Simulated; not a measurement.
Input for the program: R-RI-MP2/aug-cc-pVQZ on H2O (SMILES O) with ghost functions. Files ending in .json are basis or fitting sets from the Basis Set Exchange.

Input:
```yaml
crystal:
  periodic: [false, false, false]
  atoms:
    - {symbol: O, position_ang: [0.14487543, -0.00836163, -0.15266882]}
    - {symbol: H, position_ang: [-0.32316554, -0.70630735, -0.62397733]}
    - {symbol: H, position_ang: [-0.14574739, 0.81884071, -0.55223325]}
basis:
  gaussian:
    orbitals: aug-cc-pVQZ
    fitting: {mean_field: def2-universal-JKFIT, correlation: aug-cc-pVQZ-RIFIT.json}
    ghost_atoms:
      - {symbol: C, position_ang: [0.64970525, -0.25062812, 3.43851177]}
      - {symbol: O, position_ang: [-0.51654418, -0.06248173, 2.66025389]}
      - {symbol: H, position_ang: [1.15170985, -1.20006196, 3.21446242]}
      - {symbol: H, position_ang: [0.34595890, -0.26628099, 4.48563863]}
      - {symbol: H, position_ang: [1.37517157, 0.56155432, 3.30555240]}
      - {symbol: H, position_ang: [-0.26326084, -0.04800579, 1.72472947]}
magnetization: {spin_polarized: false}
correlation: {method: mp2, electrons: outside_noble_gas}
scf: {lower_state_search: off}
```

The head of its log:

```
WARN dft: RAYON_NUM_THREADS=1 ignored (pool sized by the plan → 1); use --threads N
Functional definition: HF
these checks for a lower state are left out or cut short: stability, starts, cluster_reference, orbital_swaps, neighbouring_geometries, increment
integrals: 0.73 GiB planned
337 factors; integrals over basis functions are off by at most 4.0e0 eV
mean field: 1.21 GiB planned
mean field evaluation 1: about -2067.9640 eV, gradient 3.4e1 eV
mean field evaluation 2: about -2069.1109 eV, gradient 2.3e1 eV
mean field evaluation 4: about -2069.8482 eV, gradient 3.4e-1 eV
mean field -2069.84875490 eV, -76.0655387487 hartree, gradient 1.1e-6 eV, S^2 0.000000; 0 other end points of the search recorded, 0 dependent functions left out
1 core orbitals not correlated
984 factors; their error is unknown
reference -2069.84875490 eV, -76.0655387487 hartree; 4, 4 occupied and 511, 511 virtual orbitals, 984 factors
```

Predict the final total energy.

-76.3520 hartree.
